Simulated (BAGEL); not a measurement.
# C3H3N (E-propargylimine) at HF/6-31G(d) (density fitting with cc-pvqz-jkfit, spherical functions)

What is the energy change on altering one bond length of C3H3N (E-propargylimine) at HF/6-31G* (density fitting with cc-pvqz-jkfit, spherical functions)? 

Program for the calculation: BAGEL 1.2.2.

1 further run of the same task is left out (set aside as unsound or not needed).

## 1. The molecule

C3H3N: 7 atoms, total charge 0, spin state singlet. SMILES: `[H]/N=C/C#C`. Geometry: relaxed at PBE0-D4/def2-TZVP.

Bond lengths: N2–C3 1.269 Å, C3–C4 1.429 Å, C4–C5 1.201 Å, H1–N2 1.019 Å, C3–H6 1.096 Å, C5–H7 1.065 Å. Angles: N2–C3–C4 121.8°, C3–C4–C5 176.6°, N2–C3–H6 123.7°, C4–C3–H6 114.5°, H1–N2–C3 110.0°, C4–C5–H7 178.7°.

## 2. A single-point energy at HF/6-31G(d) (density fitting with cc-pvqz-jkfit, spherical functions)

Contents of hf.json:

```json
{ "bagel": [

{
  "title": "molecule",
  "basis": "6-31gs.json",
  "df_basis": "cc-pvqz-jkfit",
  "angstrom": true,
  "geometry": [
    { "atom": "H", "xyz": [       0.841710,      -2.014980,       1.203370 ] },
    { "atom": "N", "xyz": [       0.102900,      -1.529480,       0.695820 ] },
    { "atom": "C", "xyz": [       0.496610,      -0.371020,       0.360310 ] },
    { "atom": "C", "xyz": [      -0.343680,       0.528040,      -0.365300 ] },
    { "atom": "C", "xyz": [      -0.996310,       1.332180,      -0.974190 ] },
    { "atom": "H", "xyz": [       1.491240,       0.025700,       0.594490 ] },
    { "atom": "H", "xyz": [      -1.592480,       2.029580,      -1.514510 ] }
  ]
},

{ "title": "hf" },

{ "title": "print", "file": "orbitals.molden", "orbitals": true }

]}
```

The basis set 6-31G* is read from a file made from the Basis Set Exchange's data (not shown).

Command:

```
$ BAGEL_NUM_THREADS=1 BAGEL hf.json > hf.out
```

Output:

```text
* using 1 threads per process

  ===============================================================
  ===============================================================

  *** Geometry ***

  { "atom" : "H", "xyz" : [      1.590601,     -3.807760,      2.274040 ] },
  { "atom" : "N", "xyz" : [      0.194453,     -2.890298,      1.314909 ] },
  { "atom" : "C", "xyz" : [      0.938457,     -0.701126,      0.680887 ] },
  { "atom" : "C", "xyz" : [     -0.649461,      0.997851,     -0.690317 ] },
  { "atom" : "C", "xyz" : [     -1.882753,      2.517455,     -1.840952 ] },
  { "atom" : "H", "xyz" : [      2.818035,      0.048566,      1.123423 ] },
  { "atom" : "H", "xyz" : [     -3.009351,      3.835350,     -2.862009 ] },

  Number of auxiliary basis functions:      577

  Since a DF basis is specified, we compute 2- and 3-index integrals:
    o Being stored without compression. Storage requirement is 0.018 GB

  Number of basis functions:       62
  Number of electrons      :       28

    * METHOD: MOLECULE                             0.28

  *** RHF ***

  === Nuclear Repulsion ===
    90.4536800953

      * DIIS with orbital gradients will be used.

  === RHF iteration (6-31gs.json) ===
      0       -169.53452685          0.02361569           0.04
      1       -169.64586906          0.01442752           0.04
      2       -169.69727825          0.00270375           0.04
      3       -169.69991286          0.00087039           0.04
      4       -169.70016547          0.00031113           0.04
      5       -169.70022024          0.00017582           0.04
      6       -169.70024236          0.00008440           0.04
      7       -169.70024945          0.00002464           0.04
      8       -169.70025007          0.00001325           0.04
      9       -169.70025017          0.00000876           0.04
     10       -169.70025027          0.00000298           0.04
     11       -169.70025027          0.00000112           0.04
     12       -169.70025027          0.00000040           0.04
     13       -169.70025027          0.00000016           0.04
     14       -169.70025027          0.00000005           0.04
     15       -169.70025027          0.00000002           0.04
     16       -169.70025027          0.00000001           0.04
    * SCF iteration converged.

    * Permanent dipole moment:
           (   -0.674663,    -0.530261,    -0.047144) a.u.

    * METHOD: HF                                   0.86

    * METHOD: PRINT                                0.01

  ===============================================================
```

Run time: 1.3 s. Hardware: 1 thread of Arm Neoverse V2, shared host.

## 3. The distorted shape

Contents of job.json:

```json
{ "bagel" : [

{
  "title" : "molecule",
  "basis" : "6-31gs.json",
  "df_basis" : "cc-pvqz-jkfit",
  "angstrom" : "true",
  "geometry" : [
    { "atom" : "H", "xyz" : [    0.931145,   -2.119601,    1.284426 ] },
    { "atom" : "N", "xyz" : [    0.192335,   -1.634101,    0.776876 ] },
    { "atom" : "C", "xyz" : [    0.586045,   -0.475641,    0.441366 ] },
    { "atom" : "C", "xyz" : [   -0.254245,    0.423419,   -0.284244 ] },
    { "atom" : "C", "xyz" : [   -0.906875,    1.227559,   -0.893134 ] },
    { "atom" : "H", "xyz" : [    1.580675,   -0.078921,    0.675546 ] },
    { "atom" : "H", "xyz" : [   -1.592480,    2.029580,   -1.514510 ] }
  ]
},
{ "title" : "hf" },
{ "title" : "print", "file" : "orbitals.molden", "orbitals" : "true" }

]}
```

The basis set 6-31G* is read from a file made from the Basis Set Exchange's data (not shown).

Command:

```
$ BAGEL_NUM_THREADS=1 BAGEL job.json > job.out
```

Output:

```text
* using 1 threads per process

  ===============================================================
  ===============================================================

  *** Geometry ***

  { "atom" : "H", "xyz" : [      1.759609,     -4.005465,      2.427213 ] },
  { "atom" : "N", "xyz" : [      0.363460,     -3.088003,      1.468083 ] },
  { "atom" : "C", "xyz" : [      1.107465,     -0.898831,      0.834061 ] },
  { "atom" : "C", "xyz" : [     -0.480453,      0.800146,     -0.537143 ] },
  { "atom" : "C", "xyz" : [     -1.713745,      2.319750,     -1.687779 ] },
  { "atom" : "H", "xyz" : [      2.987043,     -0.149139,      1.276597 ] },
  { "atom" : "H", "xyz" : [     -3.009351,      3.835350,     -2.862009 ] },

  Number of auxiliary basis functions:      577

  Since a DF basis is specified, we compute 2- and 3-index integrals:
    o Being stored without compression. Storage requirement is 0.018 GB

  Number of basis functions:       62
  Number of electrons      :       28

    * METHOD: MOLECULE                             0.29

  *** RHF ***

  === Nuclear Repulsion ===
    89.9023631895

      * DIIS with orbital gradients will be used.

  === RHF iteration (6-31gs.json) ===
      0       -169.51156773          0.02373822           0.05
      1       -169.62766963          0.01443875           0.04
      2       -169.68015696          0.00267908           0.04
      3       -169.68291514          0.00082944           0.04
      4       -169.68317112          0.00028733           0.04
      5       -169.68322693          0.00018137           0.04
      6       -169.68324621          0.00008944           0.05
      7       -169.68325380          0.00002479           0.04
      8       -169.68325446          0.00001295           0.04
      9       -169.68325457          0.00000855           0.04
     10       -169.68325466          0.00000292           0.05
     11       -169.68325467          0.00000109           0.05
     12       -169.68325467          0.00000042           0.04
     13       -169.68325467          0.00000017           0.04
     14       -169.68325467          0.00000006           0.04
     15       -169.68325467          0.00000002           0.05
     16       -169.68325467          0.00000001           0.05
     17       -169.68325467          0.00000000           0.04
    * SCF iteration converged.

    * Permanent dipole moment:
           (   -0.635980,    -0.576297,    -0.011750) a.u.

    * METHOD: HF                                   0.91

    * METHOD: PRINT                                0.01

  ===============================================================
```

Run time: 1.4 s. Hardware: 1 thread of Arm Neoverse V2, shared host.

## 4. Outcome

At HF/6-31G* (density fitting with cc-pvqz-jkfit, spherical functions):

| quantity | value |
| --- | --- |
| first shape: total energy | -169.70025 Eh |
| first shape: dipole moment | 2.18 D |
| first shape: HOMO energy | -10.35 eV |
| first shape: LUMO energy | 3.00 eV |
| first shape: HOMO–LUMO gap | 13.35 eV |
| distorted shape: total energy | -169.68325 Eh |
| distorted shape: dipole moment | 2.18 D |
| distorted shape: HOMO energy | -10.33 eV |
| distorted shape: LUMO energy | 3.04 eV |
| distorted shape: HOMO–LUMO gap | 13.37 eV |
| energy change with the C5–H7 bond stretched from 1.065 to 1.224 Å | 0.462 eV |

**Reading.** With the C5–H7 bond stretched from 1.065 to 1.224 Å the energy rises by 0.46 eV (10.7 kcal/mol). The first shape isn't relaxed at this level, so the change isn't measured from a minimum.
